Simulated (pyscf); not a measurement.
HO–Hf–OH [singlet] → O=Hf=O + hydrogen (H₂), an elimination (singlet surface; H–O, H–O broken, H–H formed). Optimised with ωB97X-D3(BJ)/def2-SVP in PySCF. Energies in kJ/mol from the reactant's lowest minimum found.

Small-basis levels: PySCF, no dispersion term, spherical d functions. AM1 to PM7: differences of heats of formation from MOPAC, which are fitted to 298 K values and so differ in kind from electronic energies by zero-point and thermal terms. Cost: rough CPU time at the saddle relative to B3LYP/6-31G*+LANL2DZ, from one job on a shared machine.

| level | barrier | reaction energy | cost |
|---|---|---|---|
| HF/6-31G*+LANL2DZ | 645.6 | +326.9 | 0.1 |
| MP2/6-31G*+LANL2DZ | 355.2 | +138.5 | 0.2 |
| SVWN5/6-31G*+LANL2DZ | 282.7 | +185.6 | 1 |
| BP86/6-31G*+LANL2DZ | 290.0 | +122.9 | 2 |
| PBE/6-31G*+LANL2DZ | 286.7 | +124.7 | 2 |
| B3LYP/LANL2DZ | 410.7 | +219.1 | 0.9 |
| B3LYP/6-31G*+LANL2DZ | 369.3 | +172.1 | 1 |
| M06-2X/6-31G*+LANL2DZ | 436.0 | +233.3 | 2 |
| B3LYP/6-311+G**+LANL2DZ | 415.1 | +227.3 | 2 |
| PBE/def2-SVP | 309.1 | +165.0 | 2 |
| PM6 | 341.0 | -20.0 | – |
| PM7 | 34.8 | -353.4 | – |
| ωB97M-D3(BJ)/def2-TZVP | 452.6 | +242.6 | – |

Against the last row the barrier runs from -417.8 (PM7) to +193.0 kJ/mol (HF/6-31G*+LANL2DZ). ωB97M-D3(BJ)/def2-TZVP has limits of its own. The same reactants have a lower exit, to [O=Hf–OH]• + H• (no saddle counted: cutting one bond costs +304.2 kJ/mol at ωB97M-D3(BJ)/def2-TZVP, against +452.6 kJ/mol here). The other spin state of HO–Hf–OH [singlet] is not in these data. One saddle was located; it need not be the lowest between these sides. A restricted solution here is unstable towards spin polarisation, so biradical character is likely and single-reference numbers are less safe. In the def2 sets elements past Kr carry core potentials, without spin-orbit coupling.
